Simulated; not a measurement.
## OH⁻ ··· C₃H₃N

The pair of OH⁻ (SMILES [OH-], atoms 1–2) and C₃H₃N (SMILES C=CC#N, atoms 3–9), both closed shells, in one local arrangement (a lower one may exist), relaxed at PBE0-D4/def2-TZVPD:

O1  (0.587, 1.192, -2.436)
H2  (-0.099, 0.847, -3.014)
C3  (0.497, 0.323, 0.126)
C4  (-0.448, -0.503, 0.593)
C5  (-0.506, -0.971, 1.935)
N6  (-0.566, -1.360, 3.023)
H7  (1.264, 0.650, 0.829)
H8  (0.510, 0.686, -0.995)
H9  (-1.240, -0.863, -0.061)
(Å)

Program: an electronic-structure code. Basis: def2-TZVPPD, with def2-QZVPPD for the basis limit. Cores are frozen in the correlated methods. B3LYP uses VWN-RPA correlation. Extrapolation: Hartree–Fock as exp(−7.88 √X), correlation as X^−2.97. Interaction energies count from these two fragments, frozen as in the pair, with the counterpoise correction; negative means bound.

Task: What is the interaction energy by CCSD(T) at an estimated basis limit (MP2 extrapolated from triple and quadruple zeta, plus CCSD(T) − MP2 in triple zeta)? (To be estimated.)

Result: The calculation gives: -111.0 kJ/mol. Hartree–Fock alone gives -107.3 kJ/mol at the basis limit. It counts from the two fragments frozen as in the pair.

The same quantity by other methods in triple zeta, and each one's difference from that estimate:
| method | E_int (kJ/mol) | difference |
| --- | --- | --- |
| PBE-D4 | -124.1 | -13.1 |
| revPBE-D4 | -118.7 | -7.8 |
| BLYP-D4 | -114.4 | -3.4 |
| r2SCAN-D4 | -126.1 | -15.1 |
| B97M-V | -117.2 | -6.2 |
| PBE0-D4 | -126.5 | -15.5 |
| B3LYP-D4 | -119.0 | -8.0 |
| HSE06-D4 | -126.8 | -15.8 |
| wB97X-V | -116.1 | -5.1 |
| wB97M-V | -116.5 | -5.5 |
| B2PLYP | -109.1 | 1.9 |
| HF | -106.8 | 4.2 |
| MP2 | -103.0 | 8.0 |
| CCSD | -104.3 | 6.6 |
| CCSD(T) | -105.4 | 5.6 |
Differences are method less estimate.

Task: Which atoms make the shortest contact between the fragments?

Result: O1 and H8, 1.53 Å apart.

Energy to bend the free fragments (PBE0-D4 minima) into their shapes in the pair, CCSD(T)/def2-TZVPPD: OH⁻ 0.0 kJ/mol; C₃H₃N 14.8 kJ/mol. This must be added to the interaction energy to get the binding energy from relaxed fragments.

Basis-set superposition shift (counterpoise-corrected less uncorrected): CCSD(T) 5.1; MP2 5.1; HF 0.1; PBE0-D4 0.7; wB97M-V 0.4 kJ/mol.

The T1 diagnostic stays at or below 0.026. The restricted Hartree–Fock reference is unstable towards an unrestricted one at one or more of these structures.

For scale, one of the runs: CCSD(T)/def2-TZVPPD, 256 basis functions, launched by `dft run in.yaml --threads 4 --pin off --events-out ev --progress --plain --max-ram 9574MiB`. Time: 2.8 min of wall clock on 4 CPU threads of an Arm Neoverse V1; the host was shared. Peak host memory: 6.2 GiB.
